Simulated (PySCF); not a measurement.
**Spin-orbit coupling and the electron affinity along group 16**

Two-component X2C-1e calculated with PySCF 2.14: MP2 on generalised Hartree-Fock spinors (GMP2), with spin-orbit coupling off and on (screened by Boettger's factors); no Breit or QED terms. Values in eV; the references (photodetachment measurements) lie between the lowest levels. Elements whose determinants are no pure J levels are left out.

```json
{"element": "S (x2c-SVPall-2c with one added diffuse shell each of s, p type, [Ne] frozen)", "configurations": "[Ne] 3s2 3p5 → [Ne] 3s2 3p4", "spin-free": "1.526", "with spin-orbit": "1.521", "shift": "-0.005", "reference": "2.077"}
{"element": "Se (x2c-SVPall-2c with one added diffuse shell each of s, p, d type, [Ne] frozen)", "configurations": "[Ar] 3d10 4s2 4p5 → [Ar] 3d10 4s2 4p4", "spin-free": "1.764", "with spin-orbit": "1.731", "shift": "-0.033", "reference": "2.021"}
{"element": "Te (x2c-SVPall-2c with one added diffuse shell each of s, p type, [Ar] 3d10 frozen)", "configurations": "[Kr] 4d10 5s2 5p5 → [Kr] 4d10 5s2 5p4", "spin-free": "1.633", "with spin-orbit": "1.533", "shift": "-0.099", "reference": "1.971"}
{"element": "Po (x2c-SVPall-2c with one added diffuse shell each of s, p type, [Kr] 4d10 4f14 frozen)", "configurations": "[Xe] 4f14 5d10 6s2 6p5 → [Xe] 4f14 5d10 6s2 6p4", "spin-free": "1.519", "with spin-orbit": "1.099", "shift": "-0.420", "reference": "n/a"}
```

The largest shift is at Po, -0.420 eV, where spin-orbit coupling lowers the species with fewer electrons by more than the one with more (starting occupations 6p1/2^2 6p3/2^3 and 6p1/2^2 6p3/2^2).

What remains against the references is mostly the basis and correlation beyond MP2.
